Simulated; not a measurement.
This script for the interaction energy of a dimer with the counterpoise correction of CH3F, SMILES CF with the program through its Python package holds a mistake.

Script `ch3f_dimer.py`:
```python
# -*- coding: utf-8 -*-
import dft as az

FIRST = [
    ("C", (-0.058, 0.0376, 0.0089)),
    ("F", (1.0765, -0.699, -0.1659)),
    ("H", (-0.9129, -0.636, -0.0597)),
    ("H", (-0.0955, 0.793, -0.7767)),
    ("H", (-0.0101, 0.5043, 0.9934)),
]
SECOND = [
    ("C", (-1.6345, -0.5439, -2.2505)),
    ("F", (-2.0346, -0.6841, -3.5469)),
    ("H", (-0.7019, 0.0213, -2.2433)),
    ("H", (-1.4874, -1.5402, -1.8321)),
    ("H", (-2.4165, -0.0086, -1.7109)),
]

def energy(atoms, ghosts=()):
    molecule = az.Crystal.molecule()
    for symbol, xyz in atoms:
        molecule = molecule.atom(symbol, xyz)
    calc = (
        molecule.calculation()
        .basis(gaussian="def2-SVPX")
        .functional("pbe0")
    )
    deck = calc.input()
    if ghosts:
        deck = deck.set(az.key.basis.gaussian.ghost_atoms, [{"symbol": s, "position_ang": list(xyz)} for s, xyz in ghosts])
    return az.Session.from_dict(deck).plan().execute().report["free_energy_ev"]

both = energy(FIRST + SECOND)
alone = energy(FIRST) + energy(SECOND)
ghosted = energy(FIRST, SECOND) + energy(SECOND, FIRST)
print(f"dimer {both:.6f} eV")
print(f"interaction, uncorrected   {96.485332 * (both - alone):8.3f} kJ/mol")
print(f"interaction, counterpoise  {96.485332 * (both - ghosted):8.3f} kJ/mol")
print(f"basis-set superposition    {96.485332 * (alone - ghosted):8.3f} kJ/mol")
```

```console
$ python ch3f_dimer.py
Traceback (most recent call last):
  File "ch3f_dimer.py", line 33, in <module>
    both = energy(FIRST + SECOND)
  File "ch3f_dimer.py", line 31, in energy
    return az.Session.from_dict(deck).plan().execute().report["free_energy_ev"]
           ~~~~~~~~~~~~~~~~~~~~^^^^^^
dft.GaussianBasisError: pseudopotentials/gaussian/def2-svpx.bse can't be read: No such file or directory (os error 2)
$ echo $?
1
```

Find the fault and give the corrected script.

The fault: the library has no basis set of that name. The change:

```diff
--- before
+++ after
@@ -24,3 +24,3 @@
         molecule.calculation()
-        .basis(gaussian="def2-SVPX")
+        .basis(gaussian="def2-SVP")
         .functional("pbe0")
```

With that change:

Output of `python ch3f_dimer.py`:
```text
dimer -7590.750259 eV
interaction, uncorrected     25.521 kJ/mol
interaction, counterpoise    31.019 kJ/mol
basis-set superposition       5.497 kJ/mol
```

Reading the output:
- Total energies depend on the basis set; only differences at equal settings carry meaning.
- The dimer is a generated trial pose of unrelaxed monomers, not a minimum, so the figure is no binding energy, and the basis set is small.
- This level lacks the dispersion part of the attraction (electrostatics and induction are there), which can decide the sign where the interaction is weak.
- Wall time of the script: 6.6 s on 1 thread of Arm Neoverse V1 (shared host), peak memory 0.2 GiB.
